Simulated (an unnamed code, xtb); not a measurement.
One start relaxed at several levels (xtb for GFN2-xTB, else the unnamed code in def2-TZVP; correlated levels with the program's default frozen cores; the unnamed code runs unrestricted): SiH3, start shape: T-shaped.

```xyz
4

Si     0.0180    -0.2515     0.2308
H      0.4405     0.6441     1.1734
H     -0.4044    -1.1470    -0.7118
H     -0.0541     0.7543    -0.6924
```
Charge 0, spin multiplicity 2.

Saddle points are followed down their imaginary modes. Bonds are judged by distance (1.2 times the sum of covalent radii, 1.32 for bridging hydrogen, 1.5 where pieces are held stiffly; atoms across a flat four-ring of two O, N, S or halogen bridges, and doubly bridged s-block atoms, are not joined).

The multiplicity alone is fixed; the levels may sit in different spatial states.

```json
[
 {"level": "GFN2-xTB", "first stationary point": "minimum", "lowering from it (kcal/mol)": "0.0", "final structure": "same bonds, pyramidal, angles summing to 346°", "point group": "C3v", "Si–H bonds (Å)": "1.449", "lowest mode (cm⁻¹)": "492", "rough cost (core-s, shared machine)": "-"},
 {"level": "HF", "first stationary point": "first-order saddle, 989i cm⁻¹", "lowering from it (kcal/mol)": "8.4", "final structure": "same bonds, pyramidal, angles summing to 332°", "point group": "C3v", "Si–H bonds (Å)": "1.476", "lowest mode (cm⁻¹)": "885", "rough cost (core-s, shared machine)": "10"},
 {"level": "r2SCAN", "first stationary point": "first-order saddle, 638i cm⁻¹", "lowering from it (kcal/mol)": "4.0", "final structure": "same bonds, pyramidal, angles summing to 334°", "point group": "C3v", "Si–H bonds (Å)": "1.484", "lowest mode (cm⁻¹)": "716", "rough cost (core-s, shared machine)": "40"},
 {"level": "MP2", "first stationary point": "first-order saddle, 785i cm⁻¹", "lowering from it (kcal/mol)": "5.8", "final structure": "same bonds, pyramidal, angles summing to 333°", "point group": "C3v", "Si–H bonds (Å)": "1.477", "lowest mode (cm⁻¹)": "801", "rough cost (core-s, shared machine)": "20"},
 {"level": "CCSD(T)", "first stationary point": "first-order saddle, 763i cm⁻¹", "lowering from it (kcal/mol)": "5.3", "final structure": "same bonds, pyramidal, angles summing to 334°", "point group": "C3v", "Si–H bonds (Å)": "…", "lowest mode (cm⁻¹)": "…", "rough cost (core-s, shared machine)": "100"}
]
```

Question: Estimate the withheld CCSD(T) entries.

Answer: 
- CCSD(T), Si–H bonds (Å): 1.482
- CCSD(T), lowest mode (cm⁻¹): 773

GFN2-xTB: The run left the plane of its flat start without a push: numerical noise or an electronic solution of lower symmetry broke it.
GFN2-xTB: This xTB method has no spin polarisation; the multiplicity only sets the occupations.
HF: At the end point <S²> = 0.75.
r2SCAN: At the end point <S²> = 0.76.
MP2, CCSD(T): At the end point <S²> of the reference = 0.75.
